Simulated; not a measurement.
PBE against CCSD(T) for NaCl. Each level is taken at its own relaxed geometries (where no basis is named, def2-TZVP; correlated levels with the program's default frozen cores; DFT functionals carry a dispersion term only where D3 is named; B3LYP without a tag has the VWN-RPA local term).

The structure compared is the lowest at CCSD(T) among those that both levels reach and that pass the checks made (modes over 15 cm⁻¹, clear bonding, no singlet with degenerate open orbitals and, where defined, T1 under 0.022 for singlets or 0.03 for open shells and <S²> within 0.1 of the pure value). Its geometry at PBE:

```xyz
2

Na    -0.7089    -0.6486    -0.6910
Cl     0.7089     0.6486     0.6910
```
Charge 0, spin multiplicity 1.

| quantity | B3LYP/6-31G* | HF/STO-3G | LDA/6-31G* | PBE | r2SCAN | B3LYP (VWN5) | PBE0 | CCSD(T) |
|---|---|---|---|---|---|---|---|---|
| mean Cl–Na bond of the singlet (Å) | 2.376 | 2.221 | 2.345 | 2.367 | 2.365 | 2.364 | 2.358 | … |
| highest mode of the singlet (cm⁻¹) | 358 | 531 | 365 | 356 | 364 | 361 | 364 | … |

Q: Estimate the withheld CCSD(T) values from the levels shown.

A: 
- mean Cl–Na bond of the singlet (Å), CCSD(T): 2.361
- highest mode of the singlet (cm⁻¹), CCSD(T): 363

PBE − CCSD(T): mean Cl–Na bond of the singlet (Å) +0.006; highest mode of the singlet (cm⁻¹) -7.

Singlets are unrestricted at B3LYP/6-31G*, HF/STO-3G, LDA/6-31G*, PBE, r2SCAN, B3LYP (VWN5), PBE0, CCSD(T). CCSD(T) started from a stationary point reached with PBE0/def2-TZVP. Multiplicity 3 is left out (a mode under 15 cm⁻¹ at CCSD(T)). Multiplicity 5 is left out (unconverged or unlike at the two levels, or too high above the lowest end found). 

CCSD(T) is a level with limits of its own, so these are differences from it and not errors. Differences are taken before rounding.
CCSD(T): Frozen core orbitals: 6, fewer than the noble-gas cores hold.
Bonds are judged by distance (1.2 times the sum of covalent radii, 1.32 for bridging hydrogen, 1.5 where pieces are held stiffly; atoms across a flat four-ring of two O, N, S or halogen bridges, and doubly bridged s-block atoms, are not joined).
